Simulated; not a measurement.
The same path of CH4BCl + H2 (9 atoms, charge 0, multiplicity 1) was run 3 times with different band settings. Lost on the way: B1–Cl2, H8–H9. Made: B1–H8, Cl2–H9.

These are results of RKS PBE0-D4/cc-pVDZ, not measurements.

Relaxed end points:

```xyz
9
Properties=species:S:1:pos:R:3
B -0.215 0.493 0.224
Cl -0.339 0.643 1.978
H 0.887 0.658 -0.236
C -1.461 0.199 -0.653
H -2.380 -0.026 -0.094
H -1.645 1.086 -1.289
H -1.244 -0.620 -1.360
H 0.534 -2.707 0.214
H 0.506 -2.396 0.910
```

```xyz
9
Properties=species:S:1:pos:R:3
B -0.027 -0.452 -0.453
Cl -0.078 -0.205 2.294
H 0.949 0.260 -0.526
C -1.446 0.092 -0.805
H -2.281 -0.485 -0.380
H -1.593 1.165 -0.613
H -1.516 -0.036 -1.907
H 0.152 -1.644 -0.306
H 0.482 -1.366 2.391
```

Common settings: climbing image yes; spring 5.0 eV/Å²; start path through a guess of the saddle point; force threshold 0.05 eV/Å; iteration limit 60; end points relaxed.

| run | movable images | optimiser | largest step |
| --- | --- | --- | --- |
| 1 | 7 | quadratic models (default) | default |
| 2 | 7 | fire | 0.5 Å |
| 3 | 3 | quadratic models (default) | default |

Task: What does each run give, and how far can it be trusted?

Result: Run 1: converged after 12 iterations, highest image 1.024 eV above the first end. A vibrational analysis at the climbing image gives one clearly imaginary mode, 571i cm⁻¹: a first-order saddle point.
Run 2: converged after 48 iterations, highest image 1.064 eV above the first end. The order of the stationary point at the top wasn't checked.
Run 3: converged after 14 iterations, highest image 1.026 eV above the first end. Another band between the same ends (7 images) ends at a top of the same energy, where a vibrational analysis finds 1 clearly imaginary mode. So few images can step over the top or miss a turn of the path.
The orbitals stay closed-shell, which can raise the energy where a bond breaks towards radicals; this wasn't checked here.

Wall times: PBE0-D4/cc-pVDZ relaxation (2 runs, 9 atoms), 55 to 57 s each; PBE0-D4/cc-pVDZ vibrational analysis, 1.7 min; PBE0-D4/cc-pVDZ path search (3 runs, 9 atoms), 2 to 14 min each. They ran on one thread of Arm Neoverse V1. Launch command: `dft run input.yaml --threads 1 --pin off --max-ram 2048MiB --backend cpu --events-out ev --progress --plain --runs-dir out`. This isn't a like-for-like benchmark. The hosts were shared, and the program was a development build.
